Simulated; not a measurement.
Computed with an electronic-structure code on PBE0-D4/def2-TZVP structures; ΔE is electronic, products minus reactants. CBS: MP2 limit from def2 TZ/QZ plus the TZ coupled-cluster correction, frozen cores. This one scheme is used for every species. Functionals use def2-TZVPP. Triplets are unrestricted, without spin–orbit coupling. Each species was taken in one conformer, which may not be the lowest.

`CCC(=O)OC` → `[CH2]` (triplet) + `CCC(=O)O`  (formal loss of a carbene)

Is it downhill or uphill in electronic energy at CCSD(T)/CBS, and by how much? (An estimate is asked.)

Computed: Uphill: ΔE = +4.07 eV.

What do these levels give: r2SCANh-D4, ωB97X-V, ωB97M-V, BHLYP, HF/def2-SVP, MP2/def2-SVP? (Estimate.)

The calculation gave: r2SCANh-D4 3.82, ωB97X-V 4.21, ωB97M-V 4.10, BHLYP 3.85, HF/def2-SVP 2.72, MP2/def2-SVP 3.97 eV.

Largest T1 diagnostic among the species: 0.014.

In def2-TZVPP, CCSD(T) changes the Hartree–Fock value by +1.35 eV (the triples alone add +0.12 eV) and MP2 changes it by +1.43 eV. From BLYP to BHLYP (50 % exact exchange), in def2-TZVPP and without D4, ΔE moves by −0.07 eV. The D4 term adds +0.10 eV with B3LYP and +0.05 eV with PBE0; it sums over pairs of atoms, weighted by their polarisabilities, and B3LYP, whose exchange is more repulsive, gets the larger term.

B3LYP here is the variant with VWN-RPA as its local correlation; programs differ in this.

Wall times of runs on species here (3 to 14 atoms): PBE0-D4/def2-TZVPP single point (3 runs), 0.5 to 6.5 s each on 2 to 4 threads; PBE0-D4/def2-TZVP vibrational analysis (3 runs), 1.9 s to 2.1 min each on 2 to 4 threads, plus one NVIDIA H100 GPU for one of the runs. They ran on AMD EPYC 7R13 or Arm Neoverse V1 (where recorded). Some hosts and some GPUs were shared, so the times are rough. The program was a development build.
